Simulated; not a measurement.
What does this script print? It uses the DFT code, driven from Python.

`c3h7o2s.xyz`
```text
13

C     1.80470   -0.35660   -0.12170
C     0.71750    0.54400   -0.57280
S    -0.66150    0.81260    0.42810
C    -1.69050   -0.58020    0.04070
O    -1.33990    2.00000   -0.05200
O    -0.26610    0.69520    1.81740
H     1.42960   -1.15820    0.52090
H     2.56110    0.20990    0.42880
H     2.28660   -0.81960   -0.98790
H     0.86260    1.21160   -1.41000
H    -1.17060   -1.49970    0.31620
H    -1.92050   -0.56870   -1.02660
H    -2.61300   -0.49040    0.61880
```

The script, `opt_c3h7o2s.py`:
```python
'''Geometry optimisation of C3H7O2S(-).'''

import itertools
import warnings

import dft as az
from ase.data import atomic_numbers, covalent_radii
import numpy as np

warnings.simplefilter('ignore', az.DeckWarning)

c3h7o2s = az.Crystal.molecule_from_extxyz('c3h7o2s.xyz')

calculation = (
    c3h7o2s.calculation()
    .basis(gaussian='cc-pVDZ')
    .functional('B3LYP', dispersion='d4')
    .charge(-1)
)
symbols = [site.symbol for site in c3h7o2s.cartesian_sites]
start = np.array([site.position_ang for site in c3h7o2s.cartesian_sites], dtype=float)
def progress(event):
    if event['event'] == 'relax_step':
        row = event['data']
        print(f'step {row["step"]:3d}  E = {row["lagrangian_ev"]:.6f} eV  largest force component {row["allowed_force_max_ev_ang"]:.4f} eV/A')


data = calculation.relax(force_tolerance=0.01).session().plan().execute(on_event=progress).report
end = np.array(data['positions_ang'])

for key in ('converged', 'free_energy_ev', 'reference_energy_ev', 'n_frozen', 'n_occupied', 'n_virtual'):
    print(f'{key:22s} {data[key]}')

# pairs closer than 1.2 times the sum of covalent radii, before or after
radius = [covalent_radii[atomic_numbers[s]] for s in symbols]
span = lambda where, i, j: np.linalg.norm(where[i] - where[j])
bonded = [(i, j) for i, j in itertools.combinations(range(len(symbols)), 2) if min(span(start, i, j), span(end, i, j)) < 1.2 * (radius[i] + radius[j])]
print('pair        before    after (A)')
for i, j in bonded:
    print(f'{symbols[i]}{i}-{symbols[j]}{j}'.ljust(10), f'{span(start, i, j):8.4f} {span(end, i, j):8.4f}')
```

`python opt_c3h7o2s.py` gives:
```text
step   1  E = -18152.808591 eV  largest force component 4.9029 eV/A
step   2  E = -18153.304075 eV  largest force component 2.4296 eV/A
step   3  E = -18153.445407 eV  largest force component 0.2660 eV/A
step   4  E = -18153.456772 eV  largest force component 0.1374 eV/A
step   5  E = -18153.463379 eV  largest force component 0.1369 eV/A
step   6  E = -18153.467671 eV  largest force component 0.2837 eV/A
step   7  E = -18153.473424 eV  largest force component 0.0915 eV/A
step   8  E = -18153.474868 eV  largest force component 0.0405 eV/A
step   9  E = -18153.475585 eV  largest force component 0.0316 eV/A
step  10  E = -18153.475788 eV  largest force component 0.0259 eV/A
step  11  E = -18153.476018 eV  largest force component 0.0208 eV/A
step  12  E = -18153.476283 eV  largest force component 0.0242 eV/A
step  13  E = -18153.476445 eV  largest force component 0.0262 eV/A
step  14  E = -18153.476554 eV  largest force component 0.0150 eV/A
step  15  E = -18153.476586 eV  largest force component 0.0050 eV/A
converged              True
free_energy_ev         -18153.476819291438
reference_energy_ev    -18152.92736227203
n_frozen               0
n_occupied             [29, 29]
n_virtual              [94, 94]
pair        before    after (A)
C0-C1        1.4821   1.5045
C0-H6        1.0937   1.1034
C0-H7        1.0937   1.1170
C0-H8        1.0940   1.1148
C1-S2        1.7250   1.6824
C1-H9        1.0806   1.0932
S2-C3        1.7745   1.8558
S2-O4        1.4494   1.5139
S2-O5        1.4492   1.5186
C3-H10       1.0916   1.1005
C3-H11       1.0919   1.1001
C3-H12       1.0924   1.1027
```

Notes:
- Total energies depend on the basis set; only differences at equal settings carry meaning.
- The end point is the stationary point reached from this start; no frequency run checks that it is a minimum, and the basis set is modest.
- Total less reference energy is the dispersion correction.
- b3lyp holds the VWN-RPA fit, as in Gaussian; the form of ORCA and Turbomole is b3lyp5.
- Anions want diffuse functions, which this basis lacks.
- The whole script took 110 s on 1 thread of Arm Neoverse V2, with other jobs on the host, peak memory 0.38 GiB.
